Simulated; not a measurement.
Input (SVWN5/def2-TZVP):

Input:
```yaml
crystal:
  periodic: [false, false, false]
  atoms:
    - {symbol: O, position_ang: [-0.00000000, -0.00000000, -0.10852476]}
    - {symbol: H, position_ang: [0.00000000, 0.00000000, 0.86819804]}
basis:
  gaussian:
    orbitals: def2-TZVP
hamiltonian:
  xc: {name: SVWN5}
magnetization: {spin_polarized: true, initial_magnetization: 1}
relax: {f_tol: 0.003, max_steps: 100}
```

Output:

```
Functional definition: SVWN5
integrals: 0.00 GiB planned
195 factors; their error is unknown
mean field: 0.06 GiB planned
mean field evaluation 1: about -2044.5497 eV, gradient 2.3e1 eV
mean field evaluation 2: about -2041.2135 eV, gradient 3.9e1 eV
mean field evaluation 4: about -2046.2697 eV, gradient 6.0e-1 eV
mean field evaluation 8: about -2046.2664 eV, gradient 1.6e-1 eV
mean field evaluation 16: about -2046.1044 eV, gradient 7.9e0 eV
mean field -2046.26640629 eV, -75.1989034222 hartree, gradient 2.0e-5 eV, S^2 0.751962; 2 other end points of the search recorded, 0 dependent functions left out
the calculation of the forces begins
reference -2046.26642135 eV, -75.1989039753 hartree; 5, 4 occupied and 32, 33 virtual orbitals, 195 factors
relax step   1: F+E_penalty+E_count = -2046.26640629 eV  Δ(F+E_penalty+E_count) = +0.000e0 eV  max|allowed force component| = 5.018e-1 eV/Å  Δτ_max = 0.0000 Å  (43 SCF iters, accepted)
these checks for a lower state are left out or cut short: starts, cluster_reference, orbital_swaps, neighbouring_geometries, increment
integrals: 0.00 GiB planned
195 factors; their error is unknown
mean field: 0.06 GiB planned
mean field evaluation 32: about -2046.2689 eV, gradient 6.6e-6 eV
mean field -2046.26886644 eV, -75.1989938310 hartree, gradient 6.6e-6 eV, S^2 0.751996; 0 other end points of the search recorded, 0 dependent functions left out
the calculation of the forces begins
reference -2046.26888162 eV, -75.1989943886 hartree; 5, 4 occupied and 32, 33 virtual orbitals, 195 factors
relax step   2: F+E_penalty+E_count = -2046.26886644 eV  Δ(F+E_penalty+E_count) = -2.460e-3 eV  max|allowed force component| = 1.390e-1 eV/Å  Δτ_max = 0.0039 Å  (28 SCF iters, accepted)
these checks for a lower state are left out or cut short: starts, cluster_reference, orbital_swaps, neighbouring_geometries, increment
integrals: 0.00 GiB planned
195 factors; their error is unknown
mean field: 0.06 GiB planned
mean field -2046.26907873 eV, -75.1990016324 hartree, gradient 6.6e-6 eV, S^2 0.752010; 0 other end points of the search recorded, 0 dependent functions left out
the calculation of the forces begins
reference -2046.26909395 eV, -75.1990021917 hartree; 5, 4 occupied and 32, 33 virtual orbitals, 195 factors
relax step   3: F+E_penalty+E_count = -2046.26907873 eV  Δ(F+E_penalty+E_count) = -2.123e-4 eV  max|allowed force component| = 3.453e-3 eV/Å  Δτ_max = 0.0015 Å  (28 SCF iters, accepted)
these checks for a lower state are left out or cut short: starts, cluster_reference, orbital_swaps, neighbouring_geometries, increment
integrals: 0.00 GiB planned
195 factors; their error is unknown
mean field: 0.06 GiB planned
mean field -2046.26907886 eV, -75.1990016373 hartree, gradient 6.6e-6 eV, S^2 0.752010; 0 other end points of the search recorded, 0 dependent functions left out
the calculation of the forces begins
reference -2046.26909409 eV, -75.1990021967 hartree; 5, 4 occupied and 32, 33 virtual orbitals, 195 factors
relax step   4: F+E_penalty+E_count = -2046.26907886 eV  Δ(F+E_penalty+E_count) = -1.329e-7 eV  max|allowed force component| = 2.098e-5 eV/Å  Δτ_max = 0.0000 Å  (28 SCF iters, accepted)
integrals: 0.00 GiB planned
195 factors; their error is unknown
mean field: 0.06 GiB planned
mean field evaluation 64: about -2046.2690 eV, gradient 1.6e-1 eV
mean field -2046.26907886 eV, -75.1990016373 hartree, gradient 6.6e-6 eV, S^2 0.752010; 3 other end points of the search recorded, 0 dependent functions left out
the calculation of the forces begins
reference -2046.26909409 eV, -75.1990021967 hartree; 5, 4 occupied and 32, 33 virtual orbitals, 195 factors
Total energy: -2046.26909409 eV, -75.1990021967 hartree
Atom 0 at    -0.000000    -0.000000    -0.113916 Å, force     0.000000     0.000000    -0.000021 eV/Å
Atom 1 at     0.000000     0.000000     0.873589 Å, force     0.000000     0.000000     0.000021 eV/Å
Dipole moment:     0.000000     0.000000     0.375047 e Å
```
